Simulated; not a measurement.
# HF/ANO-RCC-VDZP (sfX2C, accuracy low) run of C4H8 (1-butene)

What is the vertical ionisation energy of C4H8 (1-butene) at HF/ANO-RCC-VDZP (sfX2C, accuracy low)? 

Program for the calculation: unnamed code.

4 further runs of the same task are left out: 1 for a known fault of the program, 2 that didn't finish, 1 set aside as unsound or not needed.

## 1. The molecule

C4H8 has 12 atoms, charge 0, and is taken as a singlet. SMILES: `C=CCC`. The coordinates come from a PBE0-D4/def2-TZVP relaxation. This is one conformer, not always the lowest.

Bond lengths: C1–C2 1.325 Å, C2–C3 1.492 Å, C3–C4 1.525 Å, C1–H5 1.086 Å, C1–H6 1.084 Å, C2–H7 1.090 Å, C3–H8 1.094 Å, C3–H9 1.097 Å, C4–H10 1.093 Å, C4–H11 1.092 Å, C4–H12 1.092 Å. Some angles: C1–C2–C3 125.3°, C2–C3–C4 112.5°, C1–C2–H7 118.9°, C3–C2–H7 115.8°, C2–C1–H5 121.3°, C2–C1–H6 121.7°, C2–C3–H8 109.5°, C2–C3–H9 109.0°, C4–C3–H8 110.2°, C4–C3–H9 108.9°.

## 2. A single-point energy at HF/ANO-RCC-VDZP (sfX2C, accuracy low)

input.yaml reads:

```yaml
basis:
  gaussian:
    orbitals: ANO-RCC-VDZP.json
crystal:
  periodic: [false, false, false]
  atoms:
    - {symbol: C, position_ang: [-0.102800, 1.905000, 0.560800]}
    - {symbol: C, position_ang: [0.327700, 0.889700, -0.174300]}
    - {symbol: C, position_ang: [-0.446000, -0.352500, -0.465500]}
    - {symbol: C, position_ang: [0.258200, -1.608200, 0.036200]}
    - {symbol: H, position_ang: [-1.092900, 1.899200, 1.007100]}
    - {symbol: H, position_ang: [0.512900, 2.778300, 0.742300]}
    - {symbol: H, position_ang: [1.330000, 0.935100, -0.599700]}
    - {symbol: H, position_ang: [-1.442300, -0.274800, -0.019600]}
    - {symbol: H, position_ang: [-0.593000, -0.436900, -1.549400]}
    - {symbol: H, position_ang: [1.253200, -1.704600, -0.406500]}
    - {symbol: H, position_ang: [0.380200, -1.579000, 1.121300]}
    - {symbol: H, position_ang: [-0.308300, -2.506700, -0.218800]}
hamiltonian:
  xc: hf
output: {orbitals: {seedname: orbitals}}
accuracy: low
```

The basis set ANO-RCC-VDZP is read from a file made from the Basis Set Exchange's data (not shown).

On the command line:

```bash
dft run input.yaml --threads 1 --pin off --max-ram 2610MiB --events-out events.jsonl --progress --plain --runs-dir runs
```

The log of the run:

```text
Warning: RAYON_NUM_THREADS=1 ignored (pool sized by the plan → 1); use --threads N
Functional definition: HF
  name "HF"
  exchange = exact_x
  correlation = 0
1348 factors; their error is unknown
mean field evaluation 1: about -4247.8776 eV, gradient 3.2e1 eV
mean field evaluation 2: about -4250.5354 eV, gradient 1.1e1 eV
mean field evaluation 4: about -4250.9172 eV, gradient 6.4e-1 eV
mean field evaluation 8: about -4250.9685 eV, gradient 1.4e-1 eV
mean field -4250.96851964 eV, -156.2202116867 hartree, gradient 4.1e-5 eV, S^2 0.000000; 0 other end points of the search recorded, 0 dependent functions left out
reference -4250.96851964 eV, -156.2202116867 hartree; 16, 16 occupied and 80, 80 virtual orbitals, 1348 factors
Total energy: -4250.96851964 eV, -156.2202116867 hartree
Relativity: scalar
```

It took 1.9 s on 1 thread of Arm Neoverse V1, shared host; peak memory 0.39 GiB.

## 3. The doublet cation at the same level

Changes to input.yaml since step 2:

```diff
@@ -1,4 +1 @@
-basis:
-  gaussian:
-    orbitals: ANO-RCC-VDZP.json
 crystal:
@@ -18,5 +15,12 @@
     - {symbol: H, position_ang: [-0.308300, -2.506700, -0.218800]}
+basis:
+  gaussian:
+    orbitals: ANO-RCC-VDZP.json
+total_charge: 1
+magnetization:
+  spin_polarized: true
+  initial_magnetization: 1
 hamiltonian:
   xc: hf
+accuracy: low
 output: {orbitals: {seedname: orbitals}}
-accuracy: low
```

The basis set ANO-RCC-VDZP is read from a file made from the Basis Set Exchange's data (not shown).

On the command line:

```bash
dft run input.yaml --threads 1 --pin off --max-ram 2610MiB --events-out events.jsonl --progress --plain --runs-dir runs
```

The log of the run:

```text
Warning: RAYON_NUM_THREADS=1 ignored (pool sized by the plan → 1); use --threads N
[... 4 set-up lines as earlier in the session ...]
888 factors; integrals over basis functions are off by at most 5.0e-4 eV
mean field evaluation 1: about -4238.0798 eV, gradient 2.8e1 eV
mean field evaluation 2: about -4238.0450 eV, gradient 2.8e1 eV
mean field evaluation 4: about -4242.5478 eV, gradient 3.0e0 eV
mean field evaluation 8: about -4242.6814 eV, gradient 1.9e-1 eV
mean field -4242.68249624 eV, -155.9157059432 hartree, gradient 2.7e-5 eV, S^2 0.755226; 0 other end points of the search recorded, 0 dependent functions left out
reference -4242.68249624 eV, -155.9157059432 hartree; 16, 15 occupied and 80, 81 virtual orbitals, 888 factors
Total energy: -4242.68249624 eV, -155.9157059432 hartree
Relativity: scalar
```

It took 7.2 s on 1 thread of Arm Neoverse V1, shared host; peak memory 0.39 GiB.

## 4. Outcome

At HF/ANO-RCC-VDZP (sfX2C, accuracy low):

| quantity | value |
| --- | --- |
| singlet C4H8: total energy | -156.22021 Eh |
| singlet C4H8: HOMO energy | -9.73 eV |
| singlet C4H8: LUMO energy | 2.45 eV |
| singlet C4H8: HOMO–LUMO gap | 12.18 eV |
| doublet cation: total energy | -155.91571 Eh |
| doublet cation: HOMO energy (highest over α and β) | -18.30 eV |
| doublet cation: LUMO energy (lowest over α and β) | -6.94 eV |
| doublet cation: ⟨S²⟩ | 0.755 |
| vertical ionisation energy (to the doublet cation) | 8.286 eV |

The vertical ionisation energy comes to 8.29 eV (191 kcal/mol). −ε(HOMO) before ionisation, 9.73 eV, is 1.45 eV above this ionisation energy. The accuracy setting (singlet C4H8) is loose, so the last digits carry no meaning. The accuracy setting (doublet cation) is loose, so the last digits carry no meaning.
